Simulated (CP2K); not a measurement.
# HNO3 (nitric acid) at HF/STO-3G, part 2 of 2

CP2K 2026.2.

### 3 The doublet cation, same level

The input, calc.inp:

```
&GLOBAL
  PROJECT_NAME calc
  RUN_TYPE ENERGY
  PRINT_LEVEL MEDIUM
&END GLOBAL

&FORCE_EVAL
  METHOD Quickstep
  &DFT
    BASIS_SET_FILE_NAME ./sto_3g.basis
    POTENTIAL_FILE_NAME POTENTIAL
    CHARGE 1
    MULTIPLICITY 2
    SPIN_POLARIZED T
    &QS
      METHOD GAPW
      EPS_DEFAULT 1.0E-10
    &END QS
    &MGRID
      CUTOFF 280
      REL_CUTOFF 50
      NGRIDS 4
    &END MGRID
    &POISSON
      PERIODIC NONE
      POISSON_SOLVER MULTIPOLE
    &END POISSON
    &SCF
      SCF_GUESS ATOMIC
      EPS_SCF 1.0E-06
      MAX_SCF 40
      &OT ON
        MINIMIZER DIIS
        PRECONDITIONER FULL_ALL
      &END OT
      &OUTER_SCF
        EPS_SCF 1.0E-06
        MAX_SCF 10
      &END OUTER_SCF
    &END SCF
    &XC
      &XC_FUNCTIONAL NONE
      &END XC_FUNCTIONAL
      &HF
        FRACTION 1
        &SCREENING
          EPS_SCHWARZ 1.0E-10
          SCREEN_ON_INITIAL_P F
        &END SCREENING
        &INTERACTION_POTENTIAL
          POTENTIAL_TYPE COULOMB
        &END INTERACTION_POTENTIAL
        &MEMORY
          MAX_MEMORY 1050
        &END MEMORY
      &END HF
    &END XC
    &PRINT
      &MOMENTS
        PERIODIC F
        REFERENCE COM
        MAX_MOMENT 1
      &END MOMENTS
      &MO_CUBES
        NLUMO 1
        NHOMO -1
        WRITE_CUBE F
      &END MO_CUBES
      &LOWDIN ON
      &END LOWDIN
      &HIRSHFELD OFF
      &END HIRSHFELD
      &MO_MOLDEN ON
        NDIGITS 8
        NLUMO 1
      &END MO_MOLDEN
    &END PRINT
  &END DFT
  &SUBSYS
    &CELL
      ABC [angstrom] 9.2 9.1 8.5
      PERIODIC NONE
    &END CELL
    &COORD
      O      1.317870    -0.315800     0.746500
      N      0.253090    -0.279730     0.226190
      O     -0.596440    -1.123960     0.141450
      O     -0.044080     0.932950    -0.373960
      H     -0.930440     0.786540    -0.740170
    &END COORD
    &TOPOLOGY
      &CENTER_COORDINATES
      &END CENTER_COORDINATES
    &END TOPOLOGY
    &KIND O
      BASIS_SET STO-3G
      POTENTIAL ALL
      LEBEDEV_GRID 194
      RADIAL_GRID 100
    &END KIND
    &KIND N
      BASIS_SET STO-3G
      POTENTIAL ALL
      LEBEDEV_GRID 194
      RADIAL_GRID 100
    &END KIND
    &KIND H
      BASIS_SET STO-3G
      POTENTIAL ALL
      LEBEDEV_GRID 194
      RADIAL_GRID 100
    &END KIND
  &END SUBSYS
&END FORCE_EVAL
```

Run with:

```console
$ OMP_NUM_THREADS=1 cp2k.psmp calc.inp > calc.out
```

Log:

```text
CP2K| version string:                                       CP2K version 2026.2
 CP2K| Input file name                                                  calc.inp

 GLOBAL| Basis set file name                                      ./sto_3g.basis
 GLOBAL| Potential file name                                           POTENTIAL
 GLOBAL| Coordinate file name                                      __STD_INPUT__
 GLOBAL| Method name                                                        CP2K
 GLOBAL| Project name                                                       calc
 GLOBAL| Run type                                                         ENERGY
 GLOBAL| FFT library                                                       FFTW3
 GLOBAL| Diagonalization library                                       ScaLAPACK
 GLOBAL| Global print level                                               MEDIUM
 GLOBAL| Total number of message passing processes                             1
 GLOBAL| Number of threads for this process                                    1
 GLOBAL| CPU model name                                                  UNKNOWN

 CELL| Volume [angstrom^3]:                                           711.620000
 CELL| Vector a [angstrom]:       9.200     0.000     0.000   |a| =     9.200000
 CELL| Vector b [angstrom]:       0.000     9.100     0.000   |b| =     9.100000
 CELL| Vector c [angstrom]:       0.000     0.000     8.500   |c| =     8.500000
 CELL| Angle (b,c), alpha [degree]:                                    90.000000
 CELL| Angle (a,c), beta  [degree]:                                    90.000000
 CELL| Angle (a,b), gamma [degree]:                                    90.000000
 CELL| Numerically orthorhombic:                                             YES
 CELL| Periodicity                                                          NONE

 GENERATE|  Preliminary Number of Bonds generated:                             0
 GENERATE|  Achieved consistency in connectivity generation.

 PW_GRID| Information for grid number                                          1
 PW_GRID| Cutoff [a.u.]                                                     37.6
 PW_GRID| spherical cutoff:                                                   NO
 PW_GRID|   Bounds   1              0      49                Points:          50
 PW_GRID|   Bounds   2              0      49                Points:          50
 PW_GRID|   Bounds   3              0      49                Points:          50
 PW_GRID| Volume element (a.u.^3)  0.3842E-01     Volume (a.u.^3)      4802.2499
 PW_GRID| Grid span                                                    HALFSPACE

 DFT| Spin unrestricted (spin-polarized) Kohn-Sham calculation               UKS
 DFT| Multiplicity                                                             2
 DFT| Number of spin states                                                    2
 DFT| Charge                                                                   1
 DFT| Self-interaction correction (SIC)                                       NO
 DFT| Cutoffs: density                                              1.000000E-10
 DFT|          gradient                                             1.000000E-10
 DFT|          tau                                                  1.000000E-10
 DFT|          cutoff_smoothing_range                               0.000000E+00
 DFT| XC density smoothing                                                  NONE
 DFT| XC derivatives                                                          PW

 FUNCTIONAL| NO EXCHANGE-CORRELATION FUNCTIONAL USED.

[... 232 lines left out ...]
  Decoupling Energy:                                               0.1005014353
[... 6 lines left out ...]
  Decoupling Energy:                                               0.0989532075
[... 5 lines left out ...]
  Decoupling Energy:                                               0.0990125426
[... 5 lines left out ...]
  Decoupling Energy:                                               0.0990609898
[... 5 lines left out ...]
  Decoupling Energy:                                               0.0987308301
[... 5 lines left out ...]
  Decoupling Energy:                                               0.0986147525
[... 5 lines left out ...]
  Decoupling Energy:                                               0.0984277544
[... 5 lines left out ...]
  Decoupling Energy:                                               0.0984305462
[... 5 lines left out ...]
  Decoupling Energy:                                               0.0983014163
[... 5 lines left out ...]
  Decoupling Energy:                                               0.0982384183
[... 5 lines left out ...]
  Decoupling Energy:                                               0.0982143494
[... 5 lines left out ...]
  Decoupling Energy:                                               0.0982139359
[... 5 lines left out ...]
  Decoupling Energy:                                               0.0982066210
[... 5 lines left out ...]
  Decoupling Energy:                                               0.0982048281
[... 15 lines left out ...]
  Exchange-correlation energy:                                  0.00000000000000
[... 7 lines left out ...]
  outer SCF iter =    1 RMS gradient =   0.13E-02 energy =       -275.3422897753
[... 16 lines left out ...]
  Decoupling Energy:                                               0.0981885859
[... 5 lines left out ...]
  Decoupling Energy:                                               0.0981712643
[... 5 lines left out ...]
  Decoupling Energy:                                               0.0982029055
[... 5 lines left out ...]
  Decoupling Energy:                                               0.0981934261
[... 5 lines left out ...]
  Decoupling Energy:                                               0.0981920460
[... 5 lines left out ...]
  Decoupling Energy:                                               0.0982082130
[... 5 lines left out ...]
  Decoupling Energy:                                               0.0982042371
[... 5 lines left out ...]
  Decoupling Energy:                                               0.0982054129
[... 5 lines left out ...]
  Decoupling Energy:                                               0.0982070131
[... 5 lines left out ...]
  Decoupling Energy:                                               0.0982080465
[... 5 lines left out ...]
  Decoupling Energy:                                               0.0982084207
[... 5 lines left out ...]
  Decoupling Energy:                                               0.0982083553
[... 5 lines left out ...]
  Decoupling Energy:                                               0.0982080682
[... 17 lines left out ...]
  Core Hamiltonian energy:                                    -25.55529772794423
[... 2 lines left out ...]
  Hartree-Fock Exchange energy:                               -31.30603510156928
[... 19 lines left out ...]
  Step     Update method      Time    Convergence         Total energy    Change
[... 5 lines left out ...]
  Decoupling Energy:                                               0.0982081719
[... 5 lines left out ...]
  Decoupling Energy:                                               0.0982082219
[... 5 lines left out ...]
  Decoupling Energy:                                               0.0982081735
[... 6 lines left out ...]
  *** SCF run converged in    11 steps ***
[... 8 lines left out ...]
  Overlap energy of the core charge distribution:               0.00000019862795
  Self energy of the core charge distribution:               -267.94041138565962
  Core Hamiltonian energy:                                    -25.55532557868962
  Hartree energy:                                              78.56708496938917
  Exchange-correlation energy:                                  0.00000000000000
  Hartree-Fock Exchange energy:                               -31.30603447999385

  GAPW| Exc from hard and soft atomic rho1:                     0.00000000000000
  GAPW| local Eh = 1 center integrals:                        -29.15613434689077

  Total energy:                                              -275.39082062321677

  outer SCF iter =    3 RMS gradient =   0.91E-06 energy =       -275.3908206232
  outer SCF loop converged in   3 iterations or   91 steps

  Using OT eigensolver for additional unoccupied orbitals spin            1
  Lowest Eigenvalues of the unoccupied subspace spin            1
 -----------------------------------------------------
 OT| Eigensolver reached convergence in 17 iterations
      -0.18885933

  Using OT eigensolver for additional unoccupied orbitals spin            2
  Lowest Eigenvalues of the unoccupied subspace spin            2
 -----------------------------------------------------
 OT| Eigensolver reached convergence in 25 iterations
      -0.18142014

 MO_MOLDEN| Writing      1 unoccupied orbitals to molden file

  Integrated spin density:                                          1.0000011671
  Integrated absolute spin density:                                 2.2168669885
  Ideal and single determinant S**2 :                    0.750000       1.090383

 !-----------------------------------------------------------------------------!
                     Mulliken Population Analysis

 #  Atom  Element  Kind  Atomic population (alpha,beta) Net charge  Spin moment
       1     O        1         4.325912     3.480007     0.194081     0.845905
       2     N        2         3.013192     3.633556     0.353252    -0.620363
       3     O        1         4.352505     3.479573     0.167923     0.872932
       4     O        1         3.976395     4.082051    -0.058446    -0.105656
       5     H        3         0.331997     0.324813     0.343190     0.007183
 # Total charge and spin       16.000000    15.000000     1.000000     1.000000

 !-----------------------------------------------------------------------------!

 LOWDIN POPULATION ANALYSIS

 #  Atom  Element  Kind  Atomic population (alpha,beta) Net charge  Spin moment
       1     O        1         4.317626     3.499939     0.182435     0.817688
       2     N        2         3.018018     3.578989     0.402993    -0.560971
       3     O        1         4.344688     3.499084     0.156228     0.845604
       4     O        1         3.945270     4.053389     0.001342    -0.108119
       5     H        3         0.374398     0.368599     0.257003     0.005799
 # Total charge and spin       16.000000    15.000000     1.000000     1.000000

 ELECTRIC/MAGNETIC MOMENTS
  Reference Point [Bohr]              8.72986094      8.44183075      8.34461354
  Charges
    Electronic=    -31.00000007    Core=    32.00000000    Total=     0.99999993
  Dipoles are based on the traditional operator.
  Dipole moment [Debye]
    X= -0.1718184E+01 Y= -0.8907805E-01 Z= -0.7843537E+00  Total=      1.8908472

  Eigenvalues of the occupied subspace spin            1
 ---------------------------------------------
     -20.89201466    -20.88888549    -20.76346730    -16.14031814
      -2.03741832     -1.85223911     -1.70671082     -1.23004033
      -1.12663290     -1.12514522     -1.08155886     -0.92929217
      -0.91702941     -0.85782856     -0.80836128     -0.77707641
 Fermi Energy [eV] :  -21.145324

  Eigenvalues of the occupied subspace spin            2
 ---------------------------------------------
     -20.86971584    -20.86581876    -20.76770261    -16.15722393
      -2.01061900     -1.74624363     -1.70514399     -1.21069897
      -1.10736407     -1.09936130     -1.03902414     -0.90623522
      -0.81849295     -0.79982835     -0.78157169
 Fermi Energy [eV] :  -21.267647

  Using OT eigensolver for additional unoccupied orbitals spin            1
  Lowest Eigenvalues of the unoccupied subspace spin            1
 -----------------------------------------------------
 OT| Eigensolver reached convergence in 17 iterations
      -0.18885933

  Using OT eigensolver for additional unoccupied orbitals spin            2
  Lowest Eigenvalues of the unoccupied subspace spin            2
 -----------------------------------------------------
 OT| Eigensolver reached convergence in 25 iterations
      -0.18142014

 HOMO - LUMO gap [eV] :   16.006201
 HOMO - LUMO gap [eV] :   16.330954

 ENERGY| Total FORCE_EVAL ( QS ) energy [hartree]           -275.390820623216769

 MEMORY| Estimated peak process memory [MiB]                                 448

 -------------------------------------------------------------------------------
 ----                             MULTIGRID INFO                            ----
 -------------------------------------------------------------------------------
 count for grid        1:           1494          cutoff [a.u.]          140.00
 count for grid        2:            365          cutoff [a.u.]           46.67
 count for grid        3:             74          cutoff [a.u.]           15.56
 count for grid        4:              4          cutoff [a.u.]            5.19
 total gridlevel count  :           1937

 -------------------------------------------------------------------------------
 -                                                                             -
 -                                T I M I N G                                  -
 -                                                                             -
 -------------------------------------------------------------------------------
 SUBROUTINE                       CALLS  ASD         SELF TIME        TOTAL TIME
                                MAXIMUM       AVERAGE  MAXIMUM  AVERAGE  MAXIMUM
 CP2K                                 1  1.0    0.011    0.011   21.265   21.265
 qs_energies                          1  2.0    0.000    0.000   21.060   21.060
 scf_env_do_scf                       1  3.0    0.000    0.000   20.624   20.624
 scf_env_do_scf_inner_loop           91  4.0    0.006    0.006   20.005   20.005
 fft_wrap_pw1pw2                   1831  9.3    0.017    0.017   15.062   15.062
 fft_wrap_pw1pw2_140                733 10.1    0.115    0.115   13.950   13.950
 qs_ks_update_qs_env                 94  5.0    0.000    0.000   11.348   11.348
 rebuild_ks_matrix                   91  6.0    0.000    0.000   11.344   11.344
 qs_ks_build_kohn_sham_matrix        91  7.0    0.011    0.011   11.343   11.343
 fft3d_s                           1832 11.3    9.326    9.326    9.336    9.336
 qs_rho_update_rho_low               92  5.0    0.001    0.001    8.403    8.403
 calculate_rho_elec                 184  6.0    0.445    0.445    8.386    8.386
 density_rs2pw                      184  7.0    0.007    0.007    7.610    7.610
 sum_up_and_integrate                91  8.0    0.001    0.001    5.181    5.181
 integrate_v_rspace                 182  9.0    0.005    0.005    5.180    5.180
 -------------------------------------------------------------------------------

 -------------------------------------------------------------------------------
```

It took 22 s on 1 thread of Arm Neoverse V2, shared host; peak memory 0.44 GiB.

### 4 Results

This closing draws on all 2 parts.

At HF/STO-3G:

| quantity | value |
| --- | --- |
| singlet HNO3: total energy | -275.64102 Eh |
| singlet HNO3: dipole moment | 2.18 D |
| singlet HNO3: HOMO energy | -9.04 eV |
| singlet HNO3: LUMO energy | 5.86 eV |
| singlet HNO3: HOMO–LUMO gap | 14.90 eV |
| doublet cation: total energy | -275.39082 Eh |
| doublet cation: HOMO energy (highest over α and β) | -21.15 eV |
| doublet cation: LUMO energy (lowest over α and β) | -5.14 eV |
| doublet cation: ⟨S²⟩ | 1.090 |
| vertical ionisation energy (to the doublet cation) | 6.808 eV |

In words: Removing an electron at fixed nuclei costs 6.81 eV (657 kJ/mol). The negative HOMO energy of the first species, 9.04 eV, lies 2.23 eV above that difference. In a minimal basis such a difference can be off by several eV, whatever the method. ⟨S²⟩ (doublet cation) is 1.09 where a pure doublet has 0.75: the reference is spin-contaminated.
